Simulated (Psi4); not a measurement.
**UOMP2/def2-SVPD (density fitting for correlation) run of SiH3SO (SMILES O[SiH2][S])**

Aim: the vertical electron affinity of SiH3SO at UOMP2/def2-SVPD (density fitting for correlation), from 2 runs. 

The results are computed with Psi4 1.11.

## Step 1: The structure to begin with

SiH3SO: 6 atoms, total charge 0, spin state doublet. SMILES: `O[SiH2][S]`. Geometry: relaxed at PBE0-D4/def2-TZVP. This is one conformer, not always the lowest.

Bond lengths: O1–Si2 1.639 Å, Si2–S3 2.114 Å, O1–H4 0.959 Å, Si2–H5 1.491 Å, Si2–H6 1.479 Å. Angles: O1–Si2–S3 115.7°, O1–Si2–H5 112.5°, O1–Si2–H6 104.9°, S3–Si2–H5 101.6°, S3–Si2–H6 110.7°, Si2–O1–H4 117.8°, H5–Si2–H6 111.7°.

## Step 2: A single-point energy at UOMP2/def2-SVPD (density fitting for correlation)

h3ossi.in

```
memory 1600 MB

molecule geom {
  0 2
  O
  Si 1 1.63926
  S 2 2.114186 1 115.66329
  H 1 0.958732 2 117.80903 3 48.662
  H 2 1.490797 1 112.46867 4 -67.44683
  H 2 1.479218 5 111.73065 1 117.66906
  units angstrom
  symmetry c1
  no_reorient
  no_com
}

set basis def2-SVPD
set reference uhf
set puream true
set e_convergence 1e-09
set d_convergence 1e-08
set scf_type pk
set num_frozen_docc 11
set maxiter 200

e = energy('omp2')
```

Run with:

```sh
$ psi4 -n 1 h3ossi.in h3ossi.out
```

h3ossi.out:

```text
[...]
  Running in c1 symmetry.
[...]
  Nuclear repulsion =  143.416106946979681
[...]
  Multiplicity = 2
[...]
  Nalpha       = 21
  Nbeta        = 20
[...]
    Number of basis functions: 98
[...]
   @UHF iter   1:  -762.72975346488761   -6.26605e-01   4.63480e-03 ADIIS/DIIS
[...]
   @UHF iter  23:  -762.85859792590611   -7.27596e-12   5.67255e-09 DIIS
[...]
   @S^2 Observed:                7.603393117E-01
[...]
    Orbital Energies [Eh]
    ---------------------
    Alpha Occupied:
       1A    -91.948985     2A    -68.817056     3A    -20.577417
       4A     -8.983186     5A     -6.684249     6A     -6.666640
       7A     -6.664615     8A     -6.178773     9A     -4.290471
      10A     -4.289676    11A     -4.288900    12A     -1.344780
      13A     -0.983807    14A     -0.767483    15A     -0.646212
      16A     -0.577635    17A     -0.568314    18A     -0.509144
      19A     -0.463746    20A     -0.444932    21A     -0.406156
    Alpha Virtual:
      22A      0.077658    23A      0.099378    24A      0.104625
      25A      0.107925    26A      0.120931    27A      0.136477
[...]
  @UHF Final Energy:  -762.85859792590611
   => Energetics <=
    Nuclear Repulsion Energy =            143.4161069469796814
    One-Electron Energy =               -1341.0283410931160688
    Two-Electron Energy =                 434.7536362202303053
    Total Energy =                       -762.8585979259061105
  UHF NO Occupations:
  HONO-2 :   19  A 1.9997069
  HONO-1 :   20  A 1.9956334
[...]
 Multipole Moments:
 ------------------------------------------------------------------------------------
     Multipole            Electronic (a.u.)      Nuclear  (a.u.)        Total (a.u.)
 ------------------------------------------------------------------------------------
 L = 1.  Multiply by 2.5417464519 to convert [e a0] to [Debye]
 Dipole X            :          0.2213638           -0.5988919           -0.3775281
 Dipole Y            :         -2.8726972            2.8892403            0.0165430
 Dipole Z            :          0.9330712           -1.1183678           -0.1852967
 Magnitude           :                                                    0.4208753
[...]
	Warning: cc_lambda option is changed to TRUE
	For this residual convergence, default PCG convergence is:     1.00e-07
[...]
	DF-SCS-MP2 Total Energy (a.u.)     :  -763.26499473061676
	DF-SOS-MP2 Total Energy (a.u.)     :  -763.26290306569524
[...]
	DF-SCS-OMP2 Total Energy (a.u.)    :  -763.26986850928074
	DF-SOS-OMP2 Total Energy (a.u.)    :  -763.23526666551970
	DF-SCS(N)-OMP2 Total Energy (a.u.) :  -763.03470039347690
[...]
	DF-OMP2 Total Energy (a.u.)        :  -763.27519486206370
[...]
```

Wall time 46 s (1 thread of Intel Xeon 6975P-C (Granite Rapids), shared host); peak memory 0.36 GiB.

## Step 3: The singlet anion, same level

input.inp

```
memory 1.6 GB

molecule {
  -1 1
  O     -0.506200    -1.252800     0.071600
  Si     0.267300     0.188600     0.177600
  S     -0.863300     1.879100    -0.400100
  H     -0.970300    -1.452500    -0.743200
  H      1.434000     0.278400    -0.746100
  H      0.680600     0.295200     1.593900
  symmetry c1
  no_reorient
  no_com
}

set {
  basis def2-SVPD
  puream true
  e_convergence 1e-09
  d_convergence 1e-08
  scf_type pk
  num_frozen_docc 11
}

E, wfn = energy("omp2", return_wfn=True)
```

Run with:

```sh
$ psi4 -n 1 input.inp input.out
```

input.out:

```text
[...]
  Running in c1 symmetry.
[...]
  Nuclear repulsion =  143.416103855826407
[...]
  Multiplicity = 1
[...]
  Nalpha       = 21
  Nbeta        = 21
[...]
    Number of basis functions: 98
[...]
   @RHF iter   1:  -762.77815954940388   -6.75012e-01   5.16309e-03 DIIS/ADIIS
[...]
   @RHF iter  12:  -762.91759380815972   -3.41061e-12   3.14170e-09 DIIS
[...]
    Orbital Energies [Eh]
    ---------------------
    Doubly Occupied:
       1A    -91.647791     2A    -68.613354     3A    -20.402819
       4A     -8.679691     5A     -6.367826     6A     -6.365927
       7A     -6.365685     8A     -5.973058     9A     -4.085056
      10A     -4.083772    11A     -4.083609    12A     -1.171585
      13A     -0.671634    14A     -0.581478    15A     -0.447594
      16A     -0.399637    17A     -0.382857    18A     -0.299702
      19A     -0.204401    20A     -0.123473    21A     -0.116554
[...]
  @RHF Final Energy:  -762.91759380815972
   => Energetics <=
    Nuclear Repulsion Energy =            143.4161038558264067
    One-Electron Energy =               -1350.5323882455313651
    Two-Electron Energy =                 444.1986905815453497
    Total Energy =                       -762.9175938081596087
[...]
 Multipole Moments:
 ------------------------------------------------------------------------------------
     Multipole            Electronic (a.u.)      Nuclear  (a.u.)        Total (a.u.)
 ------------------------------------------------------------------------------------
 L = 1.  Multiply by 2.5417464519 to convert [e a0] to [Debye]
 Dipole X            :         25.6149229          -24.5208972            1.0940256
 Dipole Y            :        -44.0198350           41.2049112           -2.8149237
 Dipole Z            :          6.2308758           -6.1185552            0.1123205
 Magnitude           :                                                    3.0221356
[...]
	Warning: cc_lambda option is changed to TRUE
	For this residual convergence, default PCG convergence is:     1.00e-07
[...]
	DF-MP2 Total Energy (a.u.)         :  -763.36884730691327
[...]
	DF-MP2 Total Energy (a.u.)         :  -763.37533383266566
[...]
	DF-OMP2 Total Energy (a.u.)        :  -763.37533383266657
[...]
```

It took 13 s on 1 thread of Intel Xeon 6975P-C (Granite Rapids), shared host; peak memory 0.36 GiB.

## Step 4: What came out

Level: UOMP2/def2-SVPD (density fitting for correlation), 11 core orbitals frozen.

| quantity | value |
| --- | --- |
| doublet SiH3SO: total energy | -763.27519 Eh |
| doublet SiH3SO: HOMO energy (Hartree–Fock orbitals) (highest over α and β) | -10.43 eV |
| doublet SiH3SO: LUMO energy (Hartree–Fock orbitals) (lowest over α and β) | -0.40 eV |
| doublet SiH3SO: correlation energy (11 core orbitals frozen) | -416.6 mEh |
| doublet SiH3SO: ⟨S²⟩ of the reference determinant | 0.760 |
| singlet anion: total energy | -763.37533 Eh |
| singlet anion: HOMO energy (Hartree–Fock orbitals) | -3.17 eV |
| singlet anion: LUMO energy (Hartree–Fock orbitals) | 5.83 eV |
| singlet anion: HOMO–LUMO gap (to an unbound level, set by the basis) | 9.00 eV |
| singlet anion: correlation energy (11 core orbitals frozen) | -457.7 mEh |
| vertical electron affinity (to the singlet anion) | 2.725 eV |

**Reading.** At fixed nuclei the extra electron is bound by 2.72 eV (263 kJ/mol).
